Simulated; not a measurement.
Results of r²SCAN (PAW) for rock-salt NbC.

Run with plane-wave cutoff 600 eV, 26×26×26 k mesh, Fermi–Dirac smearing 0.076 eV (set by the program), no spin polarisation, scalar-relativistic PAW data made under PBE.

Computed at the level's own relaxed cell.

Hill averages of the elastic tensor: K = 311.2 GPa, G = 212.5 GPa. Volume 11.252 Å³/atom, mean atomic mass 52.459 u.

### Question
Work out the density, the sound velocities of a polycrystal and the elastic Debye temperature, and Pugh's ratio at this level.

### Answer
ρ = 1.66054 × 52.459/11.252 = 7.742 g/cm³. v_l = √[(K + 4G/3)/ρ] = 8.763 km/s and v_t = √(G/ρ) = 5.239 km/s. The mean follows from 3/v_m³ = 1/v_l³ + 2/v_t³: v_m = 5.798 km/s. Θ_D = (ħ/k_B) v_m (6π²/V)^(1/3) = 76.38 K Å s/km × 5.798 × 1.7394 Å⁻¹ = 770 K, counting all atoms of the cell. K/G = 1.46, to be set beside Pugh's rough bound of 1.75 between brittle and ductile metals.
